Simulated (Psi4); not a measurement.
# A workflow on H2SO3 (SMILES O=[SH](=O)O)

Wanted: a structure relaxation (B3LYP-D4/def2-SVP), then the harmonic vibrations, then a single-point energy (MP2/cc-pVTZ), then the vertical excitations (TDA-B3LYP/def2-SVP) of H2SO3. 

The results are computed with Psi4 1.11.

**1. Starting point**

The species is H2SO3 (6 atoms), meant as a singlet with charge 0. As SMILES, `O=[SH](=O)O`. The shape is that of a GFN2-xTB optimisation. This is one conformer, not always the lowest. The run starts from this shape.

Bond lengths: O1–S2 1.415 Å, S2–O3 1.424 Å, S2–O4 1.597 Å, S2–H5 1.386 Å, O4–H6 0.959 Å. Angles: O1–S2–O3 121.7°, O1–S2–O4 110.4°, O3–S2–O4 108.3°, O1–S2–H5 107.5°, O3–S2–H5 108.0°, O4–S2–H5 98.6°, S2–O4–H6 109.4°.

**2. A structure relaxation at B3LYP-D4/def2-SVP (density fitting) (run 1)**

File h2o3s.xyz:

```xyz
6
H2O3S
O      0.188250    -1.192850     1.224360
S      0.256180    -0.315220     0.116680
O      0.268070    -0.800210    -1.222620
O     -0.868700     0.812960     0.231790
H      1.372490     0.488280     0.290220
H     -1.216290     1.007040    -0.640440
```

File run.py:

```python
import psi4

psi4.set_memory('1600 MB')
psi4.set_num_threads(1)
psi4.set_output_file('output.dat', False)

with open('h2o3s.xyz') as f:
    atoms = ''.join(f.readlines()[2:])
m = psi4.geometry('0 1\n' + atoms + '')

psi4.set_options(dict(basis='def2-SVP', reference='rks', geom_maxiter=60))

energy_value, wavefunction = psi4.optimize("b3lyp-d4", return_wfn=True)
print(f'total energy {energy_value:.8f} hartree = {energy_value * 27.211386:.5f} eV')
m.save_xyz_file('final.xyz', False)
for k, v in sorted(psi4.core.scalar_variables().items()):
    print(f'{k:45s} {v:18.10f}')
```

Run with:

```bash
$ python run.py
```

output.dat:

```text
[...]
  Running in c1 symmetry.
[...]
  Nuclear repulsion =  202.377287717652280
[...]
  Multiplicity = 1
[...]
  Nalpha       = 21
  Nbeta        = 21
[...]
    Number of basis functions: 70
[...]
   @DF-RKS iter   1:  -624.32911392081769    7.25488e-01   1.40662e-02 DIIS/ADIIS
[...]
   @DF-RKS iter   7:  -624.69034994903939   -2.61480e-12   9.50654e-09 DIIS
[...]
  @DF-RKS Final Energy:  -624.69034994903939
   => Energetics <=
    Nuclear Repulsion Energy =            198.6209874525465295
    One-Electron Energy =               -1254.4538416030186454
    Two-Electron Energy =                 473.3694942709337852
    DFT Exchange-Correlation Energy =     -42.2206873550667439
    Empirical Dispersion Energy =          -0.0063027144344082
    VV10 Nonlocal Energy =                  0.0000000000000000
    Total Energy =                       -624.6903499490393870
[...]
  -Total Gradient:
     Atom            X                  Y                   Z
    ------   -----------------  -----------------  -----------------
       1        0.000000343288     0.000026873396    -0.000011091815
       2        0.000026699005    -0.000033227022    -0.000018144074
       3       -0.000005458642    -0.000004441795     0.000003325345
       4       -0.000003460373     0.000036350423    -0.000011323620
       5        0.000014642566    -0.000006946464    -0.000032319243
       6        0.000013383749     0.000022629973    -0.000003728663
[...]
```

On the terminal:

```text
Optimizer: Optimization complete!
total energy -624.69034995 hartree = -16998.69024 eV
B3LYP-D4(BJ,EEQ)ATM DISPERSION CORRECTION ENERGY      -0.0063027144
CURRENT ENERGY                                   -624.6903499490
CURRENT REFERENCE ENERGY                         -624.6903499490
DD SOLVATION ENERGY                                 0.0000000000
DFT FUNCTIONAL TOTAL ENERGY                      -624.6840472346
DFT TOTAL ENERGY                                 -624.6903499490
DFT VV10 ENERGY                                     0.0000000000
DFT XC ENERGY                                     -42.2206873551
DISPERSION CORRECTION ENERGY                       -0.0063027144
GRID ELECTRONS ALPHA                               20.9999987907
GRID ELECTRONS BETA                                20.9999987907
GRID ELECTRONS TOTAL                               41.9999975814
NUCLEAR REPULSION ENERGY                          198.6209874525
ONE-ELECTRON ENERGY                             -1254.4538416030
OPTIMIZATION ITERATIONS                            10.0000000000
PCM POLARIZATION ENERGY                             0.0000000000
PE ENERGY                                           0.0000000000
SCF ITERATION ENERGY                             -624.6903499490
SCF ITERATIONS                                      7.0000000000
SCF TOTAL ENERGY                                 -624.6903499490
TWO-ELECTRON ENERGY                               473.3694942709
XC GRID RADIAL POINTS                              75.0000000000
XC GRID SPHERICAL POINTS                          302.0000000000
XC GRID TOTAL POINTS                           128740.0000000000
```

Run time: 30 s. Hardware: 1 thread of Intel Xeon 6975P-C (Granite Rapids), shared host; peak memory 0.49 GiB.

Steps, from the record of the run:

```csv
step,energy from the first frame kept (eV),largest force (eV/Å)
0,0.0000,2.3050
1,-0.0885,0.7315
2,-0.1011,0.3354
3,-0.1057,0.1226
4,-0.1061,0.0324
5,-0.1061,0.0123
6,-0.1062,0.0345
7,-0.1063,0.0325
8,-0.1063,0.0118
9,-0.1064,0.0024
```

After the run. Bond lengths: O1–S2 1.446 Å, S2–O3 1.455 Å, S2–O4 1.633 Å, S2–H5 1.373 Å, O4–H6 0.973 Å. Angles: O1–S2–O3 123.5°, O1–S2–O4 107.9°, O3–S2–O4 107.5°, O1–S2–H5 108.1°, O3–S2–H5 108.9°, O4–S2–H5 97.9°, S2–O4–H6 107.5°.

**3. The harmonic vibrations at B3LYP-D4/def2-SVP (density fitting) (run 2)**

File run.py:

```python
import psi4

psi4.set_memory('1600 MB')
psi4.set_num_threads(1)
psi4.core.set_output_file('psi4.out', False)

mol = psi4.geometry("""
0 1
O      0.155771    -1.198811     1.257689
S      0.275066    -0.324063     0.113054
O      0.262991    -0.795958    -1.263275
O     -0.866896     0.835583     0.245651
H      1.376173     0.474416     0.299475
H     -1.251656     0.969526    -0.638366
""")

psi4.set_options({
    'basis': 'def2-SVP',
    't': 298.15,
    'rotational_symmetry_number': 1,
})

e, wfn = psi4.frequencies("b3lyp-d4", return_wfn=True)
print('E =', round(e, 9))
print('wavenumbers / cm^-1:', wfn.frequencies().np.round(1))
for k, v in sorted(psi4.core.scalar_variables().items()):
    print(f'{k:45s} {v:18.10f}')
```

Run with:

```bash
$ python run.py
```

psi4.out:

```text
[...]
  Running in c1 symmetry.
[...]
  Nuclear repulsion =  198.620964810183949
[...]
  Multiplicity = 1
[...]
  Nalpha       = 21
  Nbeta        = 21
[...]
    Number of basis functions: 70
[...]
   @DF-RKS iter   1:  -624.32472757450580    5.63517e-01   1.41304e-02 ADIIS/DIIS
[...]
   @DF-RKS iter  12:  -624.69034727211363   -4.54747e-13   2.68470e-09 DIIS
[...]
  @DF-RKS Final Energy:  -624.69034727211363
   => Energetics <=
    Nuclear Repulsion Energy =            198.6104612360568638
    One-Electron Energy =               -1254.4354467179734911
    Two-Electron Energy =                 473.3609922751765566
    DFT Exchange-Correlation Energy =     -42.2200514952754205
    Empirical Dispersion Energy =          -0.0063025700980203
    VV10 Nonlocal Energy =                  0.0000000000000000
    Total Energy =                       -624.6903472721135131
[...]
  -Total Gradient:
     Atom            X                  Y                   Z
    ------   -----------------  -----------------  -----------------
       1        0.000048399825     0.000111255974    -0.000010103967
       2       -0.000052544272    -0.000097989312    -0.000224589552
       3       -0.000064814816    -0.000053619290    -0.000000891297
       4        0.000629407352    -0.000183501202     0.001498515275
       5        0.000080059722     0.000044819472     0.000132503286
       6       -0.000593342170     0.000223568597    -0.001468108723
[...]
  ==> Harmonic Vibrational Analysis <==
[...]
  Freq [cm^-1]                 196.5219            396.4411            459.5946
[...]
  Freq [cm^-1]                 558.3829            808.6192           1025.9985
[...]
  Freq [cm^-1]                1085.7441           1134.7987           1183.8018
[...]
  Freq [cm^-1]                1414.8707           2496.1831           3755.2673
[...]
```

On the terminal:

```text
Warning: used thermodynamics relations inappropriate for low-frequency modes: ['196.5219' '396.4411' '459.5946' '558.3829']
E = -624.690349949
wavenumbers / cm^-1: [ 196.5  396.4  459.6  558.4  808.6 1026.  1085.7 1134.8 1183.8 1414.9
 2496.2 3755.3]
B3LYP-D4(BJ,EEQ)ATM DISPERSION CORRECTION ENERGY      -0.0063027142
CURRENT ENERGY                                   -624.6903499486
CURRENT REFERENCE ENERGY                         -624.6903499486
DD SOLVATION ENERGY                                 0.0000000000
DFT FUNCTIONAL TOTAL ENERGY                      -624.6840472344
DFT TOTAL ENERGY                                 -624.6903499486
DFT VV10 ENERGY                                     0.0000000000
DFT XC ENERGY                                     -42.2206872684
DISPERSION CORRECTION ENERGY                       -0.0063027142
ENTHALPY                                         -624.6520013465
ENTHALPY CORRECTION                                 0.0383486021
FINDIF NUMBER                                      31.0000000000
GIBBS FREE ENERGY                                -624.6844695330
GIBBS FREE ENERGY CORRECTION                        0.0058804156
GRID ELECTRONS ALPHA                               20.9999987907
GRID ELECTRONS BETA                                20.9999987907
GRID ELECTRONS TOTAL                               41.9999975813
NUCLEAR REPULSION ENERGY                          198.6209648102
ONE-ELECTRON ENERGY                             -1254.4537935820
PCM POLARIZATION ENERGY                             0.0000000000
PE ENERGY                                           0.0000000000
SCF ITERATION ENERGY                             -624.6903499486
SCF ITERATIONS                                     12.0000000000
SCF TOTAL ENERGY                                 -624.6903499486
THERMAL ENERGY                                   -624.6529455311
THERMAL ENERGY CORRECTION                           0.0374044175
TWO-ELECTRON ENERGY                               473.3694688059
ZERO K ENTHALPY                                  -624.6572795574
ZPVE                                                0.0330703912
```

Run time: 1.8 min. Hardware: 1 thread of Intel Xeon 6975P-C (Granite Rapids), shared host; peak memory 0.48 GiB.

**4. The energy at MP2/cc-pVTZ (density fitting, density fitting for correlation) (run 3)**

File h2o3s.py:

```python
import psi4

psi4.set_memory(1600000000)
psi4.set_num_threads(1)
psi4.set_output_file('run.log', False)

molecule = psi4.geometry("""
0 1
O
S 1 1.445546
O 2 1.45503 1 123.50876
O 2 1.632923 1 107.92264 3 126.43885
H 2 1.372865 1 108.09668 4 104.8914
H 4 0.973379 2 107.48231 5 109.74635
symmetry c1
""")

psi4.set_options({
    'basis': 'cc-pVTZ',
    'freeze_core': True,
})

energy_value = psi4.energy('mp2')
print(f'total energy {energy_value:.8f} hartree = {energy_value * 27.211386:.5f} eV')
for k, v in sorted(psi4.core.scalar_variables().items()):
    print(f'{k:45s} {v:18.10f}')
```

Run with:

```bash
$ python h2o3s.py
```

run.log:

```text
[...]
  Running in c1 symmetry.
[...]
  Nuclear repulsion =  198.620990527055369
[...]
  Multiplicity = 1
[...]
  Nalpha       = 21
  Nbeta        = 21
[...]
    Number of basis functions: 152
[...]
   @DF-RHF iter   1:  -623.09964393234134    9.07860e-02   4.98854e-03 ADIIS/DIIS
[...]
   @DF-RHF iter  12:  -623.32478490652113   -2.10321e-11   5.64950e-09 DIIS
[...]
  @DF-RHF Final Energy:  -623.32478490652113
   => Energetics <=
    Nuclear Repulsion Energy =            198.6209905270553691
    One-Electron Energy =               -1254.3723021429536857
    Two-Electron Energy =                 432.4265267093773559
    Total Energy =                       -623.3247849065210175
[...]
 Multipole Moments:
 ------------------------------------------------------------------------------------
     Multipole            Electronic (a.u.)      Nuclear  (a.u.)        Total (a.u.)
 ------------------------------------------------------------------------------------
 L = 1.  Multiply by 2.5417464519 to convert [e a0] to [Debye]
 Dipole X            :         -0.1990186            0.1331424           -0.0658761
 Dipole Y            :         -0.4769893            1.2766990            0.7997097
 Dipole Z            :         -0.5099357            1.5853483            1.0754127
 Magnitude           :                                                    1.3417853
[...]
```

The script printed:

```text
total energy -624.23819059 hartree = -16986.38636 eV
CURRENT CORRELATION ENERGY                         -0.9134056860
CURRENT ENERGY                                   -624.2381905925
CURRENT REFERENCE ENERGY                         -623.3247849065
CUSTOM SCS-MP2 CORRELATION ENERGY                  -0.8871354816
CUSTOM SCS-MP2 TOTAL ENERGY                      -624.2119203882
DD SOLVATION ENERGY                                 0.0000000000
HF KINETIC ENERGY                                 622.5260443770
HF POTENTIAL ENERGY                             -1245.8508292835
HF TOTAL ENERGY                                  -623.3247849065
HF VIRIAL RATIO                                     2.0012830636
MP2 CORRELATION ENERGY                             -0.9134056860
MP2 DOUBLES ENERGY                                 -0.9134056860
MP2 OPPOSITE-SPIN CORRELATION ENERGY               -0.6723079842
MP2 SAME-SPIN CORRELATION ENERGY                   -0.2410977018
MP2 SINGLES ENERGY                                 -0.0000000000
MP2 TOTAL ENERGY                                 -624.2381905925
NUCLEAR REPULSION ENERGY                          198.6209905271
ONE-ELECTRON ENERGY                             -1254.3723021430
PCM POLARIZATION ENERGY                             0.0000000000
PE ENERGY                                           0.0000000000
SCF ITERATION ENERGY                             -623.3247849065
SCF ITERATIONS                                     12.0000000000
SCF TOTAL ENERGY                                 -623.3247849065
SCS-MP2 CORRELATION ENERGY                         -0.8871354816
SCS-MP2 TOTAL ENERGY                             -624.2119203882
TWO-ELECTRON ENERGY                               432.4265267094
```

It took 2.9 s on 1 thread of Intel Xeon 6975P-C (Granite Rapids), shared host; peak memory 0.35 GiB.

**5. The excited states at TDA-B3LYP/def2-SVP (density fitting, save jk yes) (run 4)**

File calc.inp:

```
memory 1.6 GB

molecule {
  0 1
  O      0.155771    -1.198811     1.257689
  S      0.275066    -0.324063     0.113054
  O      0.262991    -0.795958    -1.263275
  O     -0.866896     0.835583     0.245651
  H      1.376173     0.474416     0.299475
  H     -1.251656     0.969526    -0.638366
  symmetry c1
}

set basis def2-SVP
set save_jk true

from psi4.driver.procrouting.response.scf_response import tdscf_excitations
e_tot, wfn = energy('b3lyp', return_wfn=True)
states = tdscf_excitations(wfn, states=4, tda=True)
```

Run with:

```bash
$ psi4 calc.inp calc.out -n 1
```

calc.out:

```text
[...]
  Running in c1 symmetry.
[...]
  Nuclear repulsion =  198.620964810183949
[...]
  Multiplicity = 1
[...]
  Nalpha       = 21
  Nbeta        = 21
[...]
    Number of basis functions: 70
[...]
   @DF-RKS iter   1:  -624.31842486156552    5.63517e-01   1.41304e-02 ADIIS/DIIS
[...]
   @DF-RKS iter   9:  -624.68404723489766   -3.18739e-08   5.84932e-07 DIIS
[...]
  @DF-RKS Final Energy:  -624.68404723489766
   => Energetics <=
    Nuclear Repulsion Energy =            198.6209648101839491
    One-Electron Energy =               -1254.4534755179038257
    Two-Electron Energy =                 473.3691333388022713
    DFT Exchange-Correlation Energy =     -42.2206698659800566
    Empirical Dispersion Energy =           0.0000000000000000
    VV10 Nonlocal Energy =                  0.0000000000000000
    Total Energy =                       -624.6840472348976618
[...]
 Multipole Moments:
 ------------------------------------------------------------------------------------
     Multipole            Electronic (a.u.)      Nuclear  (a.u.)        Total (a.u.)
 ------------------------------------------------------------------------------------
 L = 1.  Multiply by 2.5417464519 to convert [e a0] to [Debye]
 Dipole X            :          0.0990707            0.0808898            0.1799605
 Dipole Y            :         -0.8869939            1.9809774            1.0939835
 Dipole Z            :          0.1093861           -0.4797943           -0.3704082
 Magnitude           :                                                    1.1689260
[...]
                                    Excitation Energy         Total Energy        Oscillator Strength             Rotatory Strength
[...]
Excited State    1 (1 A):   0.28649 au   159.04 nm f = 0.0020
[...]
Excited State    2 (1 A):   0.30112 au   151.31 nm f = 0.0006
[...]
```

Run time: 8.4 s. Hardware: 1 thread of Intel Xeon 6975P-C (Granite Rapids), shared host; peak memory 0.45 GiB.

The roots found:

```csv
excited state,energy (eV),strength,label
1,7.796,0.0020,A 1
2,8.194,0.0006,A 1
3,8.315,0.0024,A 1
4,8.610,0.0766,A 1
```

**6. What came out**

| quantity | value |
| --- | --- |
| run 1, B3LYP-D4/def2-SVP: total energy at the end | -624.69035 Eh |
| run 1, B3LYP-D4/def2-SVP: dipole moment | 2.97 D |
| run 1, B3LYP-D4/def2-SVP: HOMO energy | -8.94 eV |
| run 1, B3LYP-D4/def2-SVP: LUMO energy | 0.12 eV |
| run 1, B3LYP-D4/def2-SVP: HOMO–LUMO gap | 9.06 eV |
| run 1, B3LYP-D4/def2-SVP: dispersion energy | -16.55 kJ/mol |
| run 2, B3LYP-D4/def2-SVP: lowest harmonic wavenumber | 197 cm⁻¹ |
| run 2, B3LYP-D4/def2-SVP: highest harmonic wavenumber | 3755 cm⁻¹ |
| run 2, B3LYP-D4/def2-SVP: zero-point energy | 86.8 kJ/mol |
| run 2, B3LYP-D4/def2-SVP: ideal-gas entropy at 298.15 K (symmetry number 1 as used) | 68.3 cal/(mol K) |
| run 3, MP2/cc-pVTZ: total energy | -624.23819 Eh |
| run 3, MP2/cc-pVTZ: HOMO energy (Hartree–Fock orbitals) | -13.71 eV |
| run 3, MP2/cc-pVTZ: LUMO energy (Hartree–Fock orbitals) | 3.32 eV |
| run 3, MP2/cc-pVTZ: HOMO–LUMO gap (Hartree–Fock orbitals) | 17.03 eV |
| run 3, MP2/cc-pVTZ: correlation energy (8 core orbitals frozen) | -913.4 mEh |
| run 4, TDA-B3LYP/def2-SVP: ground-state or mean-field energy | -624.68405 Eh |
| run 4, TDA-B3LYP/def2-SVP: dipole moment (B3LYP Kohn–Sham density) | 2.97 D |
| run 4, TDA-B3LYP/def2-SVP: HOMO energy (B3LYP Kohn–Sham orbitals) | -8.94 eV |
| run 4, TDA-B3LYP/def2-SVP: LUMO energy (B3LYP Kohn–Sham orbitals) | 0.12 eV |
| run 4, TDA-B3LYP/def2-SVP: HOMO–LUMO gap (B3LYP Kohn–Sham orbitals) | 9.06 eV |
| run 4, TDA-B3LYP/def2-SVP: lowest excitation energy | 7.80 eV |

In words: The optimisation (run 1, B3LYP-D4/def2-SVP) took 10 steps and changed the energy by -0.106 eV. All 12 modes (run 2, B3LYP-D4/def2-SVP) are real, so the shape is a minimum at this level. The brightest of the 4 transitions from the ground state lies at 8.61 eV (144 nm, f = 0.077); the lowest, at 7.80 eV, has f = 0.002. The basis has no diffuse functions, so Rydberg states are missing or pushed up, and the true lowest state may lie lower.
